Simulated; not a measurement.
Basis-set extrapolation for C₃H₇FN₂ (`CC(=N)C(N)F`) (PBE0-D4/def2-TZVP geometry, frozen core, the Gaussian-basis code of the program). Multiplicity 1, RHF reference.

```json
{"": "HF", "def2-TZVPP": "-326.140762", "def2-QZVPP": "-326.155349"}
{"": "MP2 correlation", "def2-TZVPP": "-1.164690", "def2-QZVPP": "-1.250532"}
{"": "CCSD(T) correlation", "def2-TZVPP": "-1.247764", "def2-QZVPP": "not run"}
```

Energies in hartree. Use E(X) = E(∞) + A·exp(−7.88·√X) for Hartree–Fock and E(X) = E(∞) + B·X^(−2.97) for correlation, with X = 3 and 4, and add CCSD(T) minus MP2 of the smaller set to the MP2 limit.

Problem. What is the CCSD(T) energy at the basis-set limit?

Solution. HF limit: -326.155349 + (-0.014587) × 0.13774 = -326.15736. MP2 limit: -1.250532 + (-0.085842) × 0.74074 = -1.31412. Higher-order term: -1.247764 − (-1.164690) = -0.08307. Total: -327.55455 hartree, 4.52 eV below CCSD(T)/def2-TZVPP.

Wall times of runs on this molecule (13 atoms): PBE0-D4/def2-TZVPP single point, 3.5 s; CCSD(T)/def2-TZVPP single point, 6.7 min. They ran on 4 threads of Arm Neoverse V1. The hosts were shared, so the times are rough. The program was a development build.
